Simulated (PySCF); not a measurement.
**UMP2/STO-3G run of H2NO (SMILES N[O])**

Aim: the vertical ionisation energy of H2NO at UMP2/STO-3G, from 2 runs. 

Program for the calculation: PySCF 2.14.0.

12 further runs of the same task are left out: 3 that didn't finish, 9 set aside as unsound or not needed.

## (1) Starting point

H2NO has 4 atoms, charge 0, and is taken as a doublet. SMILES: `N[O]`. The shape is that of a GFN2-xTB optimisation.

Bond lengths: N1–O2 1.277 Å, N1–H3 1.017 Å, N1–H4 1.017 Å. Angles: O2–N1–H3 118.4°, O2–N1–H4 118.4°, H3–N1–H4 119.4°.

## (2) A single-point energy at UMP2/STO-3G

Input file input.xyz:

```xyz
4

N     -0.015110     0.041110    -0.107550
O      0.804330     0.357230     0.819800
H     -0.968410     0.390510    -0.050090
H      0.179190    -0.788850    -0.662160
```

Input file input.py:

```python
from pyscf import gto, scf, mp

mol = gto.Mole()
mol.atom = 'input.xyz'
mol.verbose = 4
mol.charge = 0
mol.max_memory = 1860
mol.basis = 'sto-3g'
mol.spin = 1
mol.build()

mf = scf.UHF(mol)
mf.conv_tol = 1e-10
mf.kernel()
if not mf.converged:
    mf = mf.newton().run(mf.mo_coeff, mf.mo_occ)

pt = mp.MP2(mf, frozen=2).run()
e_tot = pt.e_tot
print('E(%s) = %.9f' % ('MP2', e_tot))
```

Launch:

```console
OMP_NUM_THREADS=1 python input.py
```

Output:

```text
PySCF version 2.14.0

[INPUT] num. atoms = 4
[INPUT] num. electrons = 17
[INPUT] charge = 0
[INPUT] spin (= nelec alpha-beta = 2S) = 1
[INPUT] symmetry False subgroup None
[INPUT] Mole.unit = angstrom
[INPUT] Symbol           X                Y                Z      unit          X                Y                Z       unit  Magmom
[INPUT]  1 N     -0.015110000000   0.041110000000  -0.107550000000 AA   -0.028553761742   0.077686640981  -0.203240044697 Bohr   0.0
[INPUT]  2 O      0.804330000000   0.357230000000   0.819800000000 AA    1.519963413771   0.675066863478   1.549197476918 Bohr   0.0
[INPUT]  3 H     -0.968410000000   0.390510000000  -0.050090000000 AA   -1.830029676290   0.737956948904  -0.094656381579 Bohr   0.0
[INPUT]  4 H      0.179190000000  -0.788850000000  -0.662160000000 AA    0.338620024261  -1.490710453363  -1.251301050642 Bohr   0.0

nuclear repulsion = 35.0747341277942
number of shells = 8
number of NR pGTOs = 36
number of NR cGTOs = 12
basis = sto-3g
ecp = {}

[... 73 lines left out ...]
converged SCF energy = -128.674423829369  <S^2> = 0.75203001  2S+1 = 2.002029
[... 1 line left out ...]
******** <class 'pyscf.mp.ump2.UMP2'> ********
nocc = (np.int64(7), np.int64(6)), nmo = (10, 10)
frozen orbitals 2
E(UMP2) = -128.738426151388  E_corr = -0.0640023220194523
E(SCS-UMP2) = -128.742583239031  E_corr = -0.0681594096622518
E_corr(same-spin) = -0.00997312703202793
E_corr(oppo-spin) = -0.0540291949874243
E(MP2) = -128.738426151
```

It took 0.83 s on 1 thread of Arm Neoverse V1, shared host; peak memory 0.12 GiB.

## (3) The singlet cation, same level

Input file input.py:

```python
from pyscf import gto, scf, mp

mol = gto.Mole()
mol.atom = [
    ('N', (-0.015110, 0.041110, -0.107550)),
    ('O', (0.804330, 0.357230, 0.819800)),
    ('H', (-0.968410, 0.390510, -0.050090)),
    ('H', (0.179190, -0.788850, -0.662160)),
]
mol.charge = 1
mol.max_memory = 1860
mol.verbose = 4
mol.spin = 0
mol.basis = 'sto-3g'
mol.build()

calc0 = scf.RHF(mol)
calc0.conv_tol = 1e-10
calc0.kernel()
if not calc0.converged:
    calc0 = calc0.newton().run(calc0.mo_coeff, calc0.mo_occ)

pt = mp.MP2(calc0, frozen=2).run()
etot = pt.e_tot
print('E(%s) = %.9f' % ('MP2', etot))
```

Launch:

```console
OMP_NUM_THREADS=1 python input.py
```

Output:

```text
PySCF version 2.14.0

[INPUT] num. atoms = 4
[INPUT] num. electrons = 16
[INPUT] charge = 1
[INPUT] spin (= nelec alpha-beta = 2S) = 0
[INPUT] symmetry False subgroup None
[INPUT] Mole.unit = angstrom
[INPUT] Symbol           X                Y                Z      unit          X                Y                Z       unit  Magmom
[INPUT]  1 N     -0.015110000000   0.041110000000  -0.107550000000 AA   -0.028553761742   0.077686640981  -0.203240044697 Bohr   0.0
[INPUT]  2 O      0.804330000000   0.357230000000   0.819800000000 AA    1.519963413771   0.675066863478   1.549197476918 Bohr   0.0
[INPUT]  3 H     -0.968410000000   0.390510000000  -0.050090000000 AA   -1.830029676290   0.737956948904  -0.094656381579 Bohr   0.0
[INPUT]  4 H      0.179190000000  -0.788850000000  -0.662160000000 AA    0.338620024261  -1.490710453363  -1.251301050642 Bohr   0.0

nuclear repulsion = 35.0747341277942
number of shells = 8
number of NR pGTOs = 36
number of NR cGTOs = 12
basis = sto-3g
ecp = {}

******** <class 'pyscf.scf.hf.RHF'> ********
method = RHF
initial guess = minao
damping factor = 0
level_shift factor = 0
DIIS = <class 'pyscf.scf.diis.CDIIS'>
diis_start_cycle = 1
diis_space = 8
diis_damp = 0
SCF conv_tol = 1e-10
SCF conv_tol_grad = None
SCF max_cycles = 50
direct_scf = True
direct_scf_tol = 1e-13
Set gradient conv threshold to 1e-05
Initial guess from minao.
init E= -128.771274803478
  HOMO = -0.278986320443575  LUMO = -0.0721599550127746  gap/eV = 5.62803
cycle= 1 E= -128.182807583549  delta_E= 0.588  |g|= 0.79  |ddm|= 2.56
  HOMO = -0.637304496056641  LUMO = -0.233991421666292  gap/eV = 10.97471
cycle= 2 E= -128.268408690227  delta_E= -0.0856  |g|= 0.657  |ddm|= 1.48
  HOMO = -0.820772183205266  LUMO = -0.257273531591677  gap/eV = 15.33358
cycle= 3 E= -128.383325241585  delta_E= -0.115  |g|= 0.0626  |ddm|= 0.646
  HOMO = -0.829492362556376  LUMO = -0.227617802193234  gap/eV = 16.37784
cycle= 4 E= -128.385595794845  delta_E= -0.00227  |g|= 0.026  |ddm|= 0.12
  HOMO = -0.840230123714068  LUMO = -0.238582728826193  gap/eV = 16.37166
cycle= 5 E= -128.386249572489  delta_E= -0.000654  |g|= 0.00492  |ddm|= 0.0943
  HOMO = -0.84052872237044  LUMO = -0.235166062218562  gap/eV = 16.47276
cycle= 6 E= -128.386268760608  delta_E= -1.92e-05  |g|= 0.000351  |ddm|= 0.017
  HOMO = -0.840278106058548  LUMO = -0.235134537346077  gap/eV = 16.46680
cycle= 7 E= -128.386268872447  delta_E= -1.12e-07  |g|= 0.000107  |ddm|= 0.00123
  HOMO = -0.840279071144679  LUMO = -0.235155999286326  gap/eV = 16.46624
cycle= 8 E= -128.386268886  delta_E= -1.36e-08  |g|= 5.3e-05  |ddm|= 0.0003
  HOMO = -0.840284836675538  LUMO = -0.235142152544452  gap/eV = 16.46677
cycle= 9 E= -128.386268890525  delta_E= -4.52e-09  |g|= 8.12e-06  |ddm|= 0.00027
  HOMO = -0.840282695151553  LUMO = -0.235147938490574  gap/eV = 16.46656
cycle= 10 E= -128.386268890567  delta_E= -4.17e-11  |g|= 1.1e-06  |ddm|= 2.14e-05
  HOMO = -0.840283112940529  LUMO = -0.235147858837073  gap/eV = 16.46657
Extra cycle  E= -128.386268890567  delta_E= -5.68e-13  |g|= 4.84e-07  |ddm|= 1.78e-06
converged SCF energy = -128.386268890567

******** <class 'pyscf.mp.mp2.RMP2'> ********
nocc = 6, nmo = 10
frozen orbitals 2
E(RMP2) = -128.526584865967  E_corr = -0.140315975400133
E(SCS-RMP2) = -128.53233754187  E_corr = -0.146068651303154
E_corr(same-spin) = -0.0257429067426984
E_corr(oppo-spin) = -0.114573068657434
E(MP2) = -128.526584866
```

Run time: 0.87 s. Hardware: 1 thread of Arm Neoverse V1, shared host; peak memory 0.12 GiB.

## (4) Results

Level: UMP2/STO-3G, 2 core orbitals frozen.

```
                                                                quantity          value
                                              doublet H2NO: total energy  -128.73843 Eh
                      doublet H2NO: dipole moment (Hartree–Fock density)         1.82 D
doublet H2NO: HOMO energy (Hartree–Fock orbitals) (highest over α and β)       -8.36 eV
 doublet H2NO: LUMO energy (Hartree–Fock orbitals) (lowest over α and β)       10.19 eV
               doublet H2NO: correlation energy (2 core orbitals frozen)      -64.0 mEh
                         doublet H2NO: ⟨S²⟩ of the reference determinant          0.752
                                            singlet cation: total energy  -128.52658 Eh
                     singlet cation: HOMO energy (Hartree–Fock orbitals)      -22.87 eV
                     singlet cation: LUMO energy (Hartree–Fock orbitals)       -6.40 eV
                   singlet cation: HOMO–LUMO gap (Hartree–Fock orbitals)       16.47 eV
             singlet cation: correlation energy (2 core orbitals frozen)     -140.3 mEh
                      vertical ionisation energy (to the singlet cation)       5.764 eV
```

The vertical ionisation energy comes to 5.76 eV (556 kJ/mol). Only the singlet of the ionised species was computed; a triplet could lie lower. In a minimal basis such a difference can be off by several eV, whatever the method. Mulliken charges (doublet H2NO) of the mean-field density run from -0.31 on N1 to +0.19 on H3; they depend strongly on the basis. Mulliken charges (singlet cation) of the mean-field density run from -0.06 on N1 to +0.39 on H3; they depend strongly on the basis.
